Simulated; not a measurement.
Species: dimethylacetylene, C₄H₆, charge 0, multiplicity 1. SMILES: CC#CC
Geometry from a B3LYP-D3(BJ)/def2-TZVP optimisation:
```xyz
10

C     -0.0002     0.0011     2.0565
C     -0.0001     0.0003     0.6006
C      0.0001    -0.0003    -0.6006
C      0.0002    -0.0011    -2.0565
H     -0.0090     1.0202     2.4498
H     -0.8782    -0.5156     2.4506
H      0.8864    -0.5005     2.4508
H     -0.0085     1.0175    -2.4509
H      0.8870    -0.5032    -2.4500
H     -0.8777    -0.5183    -2.4502
```

Wanted: enthalpy of formation at 298 K, in kcal/mol. Terms: non-relativistic; six Cartesian d functions in 6-31G* and its kin unless marked 5d; dispersion terms only where a functional's name holds one; no spin-orbit coupling; UHF or UKS for open shells. Ab initio and DFT rows: single points at B3LYP-D3(BJ) geometries, with unscaled harmonic terms from B3LYP/6-31G* at its own minima, enthalpies of formation by atomisation with measured atoms.

| species | coefficient | E at PBE/6-31G*, Eh | E at PBE/def2-TZVPD, Eh | H(298 K) - E, kcal/mol |
|---|---|---|---|---|
| CC#CC | +1 | -155.75266 | -155.81529 | 57.31 |
| C atom | -4 | -37.78288 | -37.79605 | - |
| H atom | -6 | -0.49743 | -0.49962 | - |

The atoms take no thermal term, since their enthalpies of formation at 0 K are used: the result is the sum of coefficient times E, plus the molecule's thermal term, plus number times (enthalpy of formation minus H(298) - H(0)) over the atoms. Measured values of the atoms (G2/97 table in ASE), kcal/mol:

```csv
atom,number,enthalpy of formation of the gas at 0 K,H(298) - H(0) of the element's standard state
C,4,169.98,0.25
H,6,51.63,1.01
```

Measured values: Active Thermochemical Tables 1.112 (ions: stationary electron), as tabulated in the package chemicals; they hold spin-orbit and core effects, anharmonicity. For CC#CC (enthalpy of formation at 298 K) the tabulated value and RI-MP2/CBS(cc-pVTZ,cc-pVQZ)+[CCSD(T)-MP2]/cc-pVTZ part by 3.4 kcal/mol: terms that the calculation leaves out, core correlation above all, are the likely cause.  Value to compare with, the measured value: 34.8 kcal/mol. 1 Eh = 627.5095 kcal/mol.

**Question.** Work the quantity out at each level, and compare with the measured value.

**Answer.** 
- PBE/6-31G*: the sum of coefficient times E is -1.63656 Eh, or -1026.96 kcal/mol; the thermal terms add 57.31; the atoms' measured terms add 982.64. Result: 13.0 kcal/mol. Its error against the measured value is -21.8 kcal/mol.
- PBE/def2-TZVPD: the sum of coefficient times E is -1.63337 Eh, or -1024.96 kcal/mol; the thermal terms add 57.31; the atoms' measured terms add 982.64. Result: 15.0 kcal/mol. Its error against the measured value is -19.8 kcal/mol.
